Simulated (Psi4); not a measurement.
# C3H6O2 (methyl acetate): wB97X-V/6-31G(d) (spherical functions)

Aim: the vertical singlet–triplet gap of C3H6O2 (methyl acetate) at wB97X-V/6-31G* (spherical functions), from 2 runs. 

Program for the calculation: Psi4 1.11.

### 1 Starting point

C3H6O2: 11 atoms, total charge 0, spin state singlet. As SMILES, `COC(C)=O`. The shape is that of a PBE0-D4/def2-TZVP optimisation. This is one conformer, not always the lowest.

Bond lengths: C1–O2 1.423 Å, O2–C3 1.341 Å, C3–C4 1.498 Å, C3–O5 1.201 Å, C1–H6 1.091 Å, C1–H7 1.091 Å, C1–H8 1.088 Å, C4–H9 1.092 Å, C4–H10 1.087 Å, C4–H11 1.092 Å. Some angles: C1–O2–C3 115.2°, O2–C3–C4 111.1°, O2–C3–O5 123.3°, C4–C3–O5 125.6°, O2–C1–H6 110.7°, O2–C1–H7 110.7°, O2–C1–H8 105.9°, C3–C4–H9 109.9°, C3–C4–H10 109.5°, C3–C4–H11 109.9°.

### 2 The energy at wB97X-V/6-31G(d) (spherical functions)

c3h6o2.in reads:

```
memory 1.6 GB

molecule system {
  C     -2.72233946     1.88349003     1.05427820
  O     -1.21830643    -0.31312762     0.66839613
  C      0.99286211     0.08465973    -0.50493482
  C      2.42792012    -2.33437868    -0.81655066
  O      1.68658057     2.13255593    -1.19506280
  H     -1.71719413     3.25826578     2.21589285
  H     -3.19930633     2.76391343    -0.74776463
  H     -4.42328194     1.23966034     2.01218038
  H      2.79112549    -3.17719653     1.03084560
  H      4.20199501    -1.96077983    -1.78163379
  H      1.30353308    -3.68458800    -1.89709606
  units bohr
  symmetry c1
  no_reorient
  no_com
}

set {
  basis                6-31G*
  puream               true
  e_convergence        1e-09
  d_convergence        1e-08
  scf_type             pk
  dft_radial_points    99
  dft_spherical_points 590
}

e_tot, wfn = energy("wb97x-v", return_wfn=True)
print_variables()
```

Command:

```console
$ psi4 c3h6o2.in c3h6o2.out -n 1
```

c3h6o2.out:

```text
[...]
  Running in c1 symmetry.
[...]
  Nuclear repulsion =  182.525135051953697
[...]
  Multiplicity = 1
[...]
  Nalpha       = 20
  Nbeta        = 20
[...]
    Number of basis functions: 82
[...]
   @RKS iter   1:  -268.12482627199023   -6.49451e-01   7.72743e-03 ADIIS/DIIS
[...]
   @RKS iter  12:  -268.29861481748770   -4.54747e-12   9.79626e-09 DIIS
[...]
    Orbital Energies [Eh]
    ---------------------
    Doubly Occupied:
       1A    -19.269885     2A    -19.212013     3A    -10.405111
       4A    -10.325166     5A    -10.280065     6A     -1.236939
       7A     -1.141502     8A     -0.899847     9A     -0.827840
      10A     -0.681588    11A     -0.611597    12A     -0.604282
      13A     -0.585390    14A     -0.539774    15A     -0.525319
      16A     -0.504928    17A     -0.471256    18A     -0.458428
      19A     -0.400990    20A     -0.372253
[...]
  @RKS Final Energy:  -268.29861481748770
   => Energetics <=
    Nuclear Repulsion Energy =            182.5251350519536970
    One-Electron Energy =                -726.4101154489080727
    Two-Electron Energy =                 300.2739156789101003
    DFT Exchange-Correlation Energy =     -24.8458743079182511
    Empirical Dispersion Energy =           0.0000000000000000
    VV10 Nonlocal Energy =                  0.1583242084747908
    Total Energy =                       -268.2986148174877030
[...]
 Multipole Moments:
 ------------------------------------------------------------------------------------
     Multipole            Electronic (a.u.)      Nuclear  (a.u.)        Total (a.u.)
 ------------------------------------------------------------------------------------
 L = 1.  Multiply by 2.5417464519 to convert [e a0] to [Debye]
 Dipole X            :         -7.2957512            6.8937209           -0.4020303
 Dipole Y            :        -11.2952048           10.7973282           -0.4978766
 Dipole Z            :          5.2698625           -4.9841527            0.2857099
 Magnitude           :                                                    0.7008136
[...]
```

It took 2.8 min on 1 thread of Intel Xeon 6975P-C (Granite Rapids), shared host; peak memory 0.99 GiB.

### 3 The triplet

c3h6o2.xyz reads:

```xyz
11
C3H6O2
C     -1.440600     0.996700     0.557900
O     -0.644700    -0.165700     0.353700
C      0.525400     0.044800    -0.267200
C      1.284800    -1.235300    -0.432100
O      0.892500     1.128500    -0.632400
H     -0.908700     1.724200     1.172600
H     -1.693000     1.462600    -0.395700
H     -2.340700     0.656000     1.064800
H      1.477000    -1.681300     0.545500
H      2.223600    -1.037600    -0.942800
H      0.689800    -1.949800    -1.003900
```

c3h6o2_ase.py reads:

```python
import numpy as np
from ase.calculators.psi4 import Psi4
from ase.io import read

mol = read('c3h6o2.xyz')
calc = Psi4(atoms=mol, method='wb97x-v', basis='6-31G*', memory='1600MB', num_threads=1, charge=0, multiplicity=3, label='psi4-calc', reference='uks')
calc.psi4.set_options({'puream': True, 'e_convergence': 1e-09, 'd_convergence': 1e-08, 'scf_type': 'pk', 'dft_radial_points': 99, 'dft_spherical_points': 590, 'maxiter': 200})
mol.calc = calc

print(f'energy: {mol.get_potential_energy():.6f} eV')
```

Command:

```console
$ python c3h6o2_ase.py
```

psi4-calc.dat:

```text
[...]
  Running in c1 symmetry.
[...]
  Nuclear repulsion =  182.525134968846999
[...]
  Multiplicity = 3
[...]
  Nalpha       = 21
  Nbeta        = 19
[...]
    Number of basis functions: 82
[...]
   @UKS iter   1:  -267.80309726543828   -3.27722e-01   8.07899e-03 DIIS/ADIIS
[...]
   @UKS iter  26:  -268.09341289741832   -1.38698e-11   7.32777e-09 DIIS
[...]
   @S^2 Observed:                2.005197535E+00
[...]
    Orbital Energies [Eh]
    ---------------------
    Alpha Occupied:
       1A    -19.307044     2A    -19.259224     3A    -10.325048
       4A    -10.324702     5A    -10.282114     6A     -1.271570
       7A     -1.176923     8A     -0.892570     9A     -0.823138
      10A     -0.691508    11A     -0.646337    12A     -0.616685
      13A     -0.614051    14A     -0.546495    15A     -0.545453
      16A     -0.504265    17A     -0.503976    18A     -0.468508
      19A     -0.451775    20A     -0.422773    21A     -0.167558
    Alpha Virtual:
      22A      0.202852    23A      0.219754    24A      0.238757
      25A      0.256304    26A      0.259695    27A      0.273268
[...]
  @UKS Final Energy:  -268.09341289741832
   => Energetics <=
    Nuclear Repulsion Energy =            182.5251349688469986
    One-Electron Energy =                -726.0421143976025178
    Two-Electron Energy =                 300.1282193756016454
    DFT Exchange-Correlation Energy =     -24.8629286492848891
    Empirical Dispersion Energy =           0.0000000000000000
    VV10 Nonlocal Energy =                  0.1582758050204945
    Total Energy =                       -268.0934128974183182
[...]
 Multipole Moments:
 ------------------------------------------------------------------------------------
     Multipole            Electronic (a.u.)      Nuclear  (a.u.)        Total (a.u.)
 ------------------------------------------------------------------------------------
 L = 1.  Multiply by 2.5417464519 to convert [e a0] to [Debye]
 Dipole X            :          0.8887130           -1.1131248           -0.2244119
 Dipole Y            :          1.7703876           -1.7012792            0.0691083
 Dipole Z            :         -0.7452027            0.8462131            0.1010104
 Magnitude           :                                                    0.2556164
[...]
```

The script printed:

```text
energy: -7295.193349 eV
```

It took 5.7 min on 1 thread of Intel Xeon 6975P-C (Granite Rapids), shared host; peak memory 1 GiB.

### 4 Results

Level: wB97X-V/6-31G* (spherical functions).

```
                                        quantity          value
                           singlet: total energy  -268.29861 Eh
                          singlet: dipole moment         1.78 D
                            singlet: HOMO energy      -10.13 eV
                            singlet: LUMO energy        3.21 eV
                          singlet: HOMO–LUMO gap       13.34 eV
                           triplet: total energy  -268.09341 Eh
                          triplet: dipole moment         0.65 D
     triplet: HOMO energy (highest over α and β)       -4.56 eV
      triplet: LUMO energy (lowest over α and β)       -2.46 eV
                                   triplet: ⟨S²⟩          2.005
vertical energy of the triplet above the singlet       5.584 eV
```

What this shows: At this shape the triplet lies 5.58 eV (129 kcal/mol) above the singlet.
